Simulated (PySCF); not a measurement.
**CO2 (SMILES O=C=O): r2SCAN/STO-6G**

What is the vertical ionisation energy of CO2 at r2SCAN/STO-6G? 

Program for the calculation: PySCF 2.14.0.

8 further runs of the same task are left out: 8 set aside as unsound or not needed.

## (1) The structure to begin with

CO2 has 3 atoms, charge 0, and is taken as a singlet. As SMILES, `O=C=O`. Geometry: relaxed at GFN2-xTB.

Bond lengths: O1–C2 1.144 Å, C2–O3 1.144 Å. Angles: O1–C2–O3 180.0°.

## (2) A single-point energy at r2SCAN/STO-6G

File calc.py:

```python
from pyscf import gto, dft

system = gto.Mole()
system.atom = [
    ('O', (0.367370, -1.079490, 0.087210)),
    ('C', (0.000170, 0.000090, 0.000100)),
    ('O', (-0.367540, 1.079400, -0.087300)),
]
system.basis = 'sto-6g'
system.verbose = 4
system.max_memory = 1860
system.build()

calc0 = dft.RKS(system)
calc0.xc = 'r2scan'
calc0.conv_tol = 1e-10
calc0.grids.level = 5
calc0.kernel()
if not calc0.converged:
    calc0 = calc0.newton().run(calc0.mo_coeff, calc0.mo_occ)

e_final = calc0.e_tot
print(f'total energy: {e_final:.8f} hartree')
```

Started as:

```bash
$ OMP_NUM_THREADS=1 python calc.py
```

The program printed:

```text
PySCF version 2.14.0

[INPUT] num. atoms = 3
[INPUT] num. electrons = 22
[INPUT] charge = 0
[INPUT] spin (= nelec alpha-beta = 2S) = 0
[INPUT] symmetry False subgroup None
[INPUT] Mole.unit = angstrom
[INPUT] Symbol           X                Y                Z      unit          X                Y                Z       unit  Magmom
[INPUT]  1 O      0.367370000000  -1.079490000000   0.087210000000 AA    0.694228686381  -2.039940454207   0.164803015323 Bohr   0.0
[INPUT]  2 C      0.000170000000   0.000090000000   0.000100000000 AA    0.000321253441   0.000170075351   0.000188972612 Bohr   0.0
[INPUT]  3 O     -0.367540000000   1.079400000000  -0.087300000000 AA   -0.694549939823   2.039770378856  -0.164973090675 Bohr   0.0

nuclear repulsion = 59.2289582621296
number of shells = 9
number of NR pGTOs = 90
number of NR cGTOs = 15
basis = sto-6g
ecp = {}

[... 52 lines left out ...]
converged SCF energy = -187.726593832268
total energy: -187.72659383 hartree
```

It took 2.4 s on 1 thread of Arm Neoverse V2, shared host; peak memory 0.18 GiB.

## (3) The doublet cation, same level

File run.py:

```python
from pyscf import gto, dft

mol = gto.M(
    atom=[
    ('O', (0.367370, -1.079490, 0.087210)),
    ('C', (0.000170, 0.000090, 0.000100)),
    ('O', (-0.367540, 1.079400, -0.087300)),
],
    verbose=3,
    max_memory=1860,
    basis='sto-6g',
    spin=1,
    charge=1,
)

myscf = dft.UKS(mol, xc='r2scan')
myscf.grids.level = 5
myscf.conv_tol = 1e-10
myscf.kernel()
if not myscf.converged:
    myscf = myscf.newton().run(myscf.mo_coeff, myscf.mo_occ)

energy = myscf.e_tot
print(f'total energy: {energy:.8f} hartree')
```

Started as:

```bash
$ OMP_NUM_THREADS=1 python run.py
```

The program printed:

```text
converged SCF energy = -187.291404151307  <S^2> = 0.77714625  2S+1 = 2.0269645
total energy: -187.29140415 hartree
```

Wall time 11 s (1 thread of Arm Neoverse V2, shared host); peak memory 0.19 GiB.

## (4) Summary of results

At r2SCAN/STO-6G:

| quantity | value |
| --- | --- |
| singlet CO2: total energy | -187.72659 Eh |
| singlet CO2: dipole moment | 0.00 D |
| singlet CO2: HOMO energy | -6.12 eV |
| singlet CO2: LUMO energy | 3.04 eV |
| singlet CO2: HOMO–LUMO gap | 9.15 eV |
| doublet cation: total energy | -187.29140 Eh |
| doublet cation: HOMO energy (highest over α and β) | -18.49 eV |
| doublet cation: LUMO energy (lowest over α and β) | -17.25 eV |
| doublet cation: ⟨S²⟩ | 0.777 |
| vertical ionisation energy (to the doublet cation) | 11.842 eV |

**Reading.** Removing an electron at fixed nuclei costs 11.84 eV (1143 kJ/mol). The negative HOMO energy of the first species, 6.12 eV, lies 5.73 eV below that difference. In a minimal basis such a difference can be off by several eV, whatever the method. Mulliken charges (doublet cation) run from +0.18 on O1 to +0.64 on C2.
